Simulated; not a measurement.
# Β-hydrogen elimination

Start structure (CH$_{5}$BO, singlet), relaxed at PBE0-D4/def2-TZVP:

| atom | x (Å) | y (Å) | z (Å) |
| --- | --- | --- | --- |
| B1 | -1.3095 | -0.2378 | 0.2223 |
| O2 | -0.1075 | -0.7141 | -0.1250 |
| C3 | 1.0399 | 0.1085 | -0.1931 |
| H4 | 0.8024 | 1.1433 | 0.0694 |
| H5 | -1.4446 | 0.9277 | 0.4905 |
| H6 | -2.2146 | -1.0198 | 0.2489 |
| H7 | 1.4404 | 0.0718 | -1.2079 |
| H8 | 1.7935 | -0.2794 | 0.4949 |

The step: CH₅BO ([BH2][O][CH3]) → CH₂O ([CH2][O]) + BH₃ (still joined by a long B–O bond); bonds formed: B1–H4; bonds broken: C3–H4; bonds weakened to dative contacts: B1–O2. Program: an electronic-structure code. Basis: def2-TZVPP and def2-QZVPP. Cores are frozen in the correlated methods. Extrapolation: Hartree–Fock as exp(−7.88 √X), correlation as X^−2.97. Energies below are by CCSD(T) at an estimated basis limit (MP2 extrapolated from triple and quadruple zeta, plus CCSD(T) − MP2 in triple zeta).

Problem. What are the electronic barrier and the energy of the step, from the start structure to the end structure? (An estimate is asked for; the value comes from the calculation.)

Solution. The calculation gives: Barrier 257.5 kJ/mol; step energy 192.9 kJ/mol (uphill); reverse barrier, their difference, 64.5 kJ/mol. Barrier and step energy count from the start structure, the reverse barrier from the end structure.

The saddle point: One imaginary mode of 451i cm⁻¹.
| pair | start (Å) | saddle (Å) | end (Å) |
| --- | --- | --- | --- |
| B1–H4 | 2.53 | 1.23 | 1.21 |
| B1–O2 | 1.34 | 1.73 | 1.60 |
| C3–H4 | 1.09 | 2.16 | 2.57 |

Zero-point energy (harmonic, PBE0-D4): ZPE is 167.4 kJ/mol at the start and 153.1 kJ/mol at the saddle, so the barrier goes from 257.5 to 243.2 kJ/mol.

First-order rate constant out of the start structure at 898 K by transition-state theory, with harmonic vibrational free energies alone and no tunnelling: ΔA‡ = 246.5 kJ/mol, so k = (kB T/h) exp(−ΔA‡/kB T) ≈ 10^-1 s⁻¹ (an order of magnitude at best: rotation, the number of equivalent paths and anharmonicity are left out).

The T1 diagnostic stays at or below 0.020.

Labels in which every atom is bracketed show which atoms are joined, not bond orders.

For scale, one of the runs: CCSD(T)/def2-TZVPP, 163 basis functions, launched by `dft run in.yaml --threads 2 --pin off --events-out ev --progress --plain --max-ram 4352MiB`. Hardware: 2 CPU threads of an Arm Neoverse V2, shared host. Wall time 18 s; peak host memory 1.3 GiB.
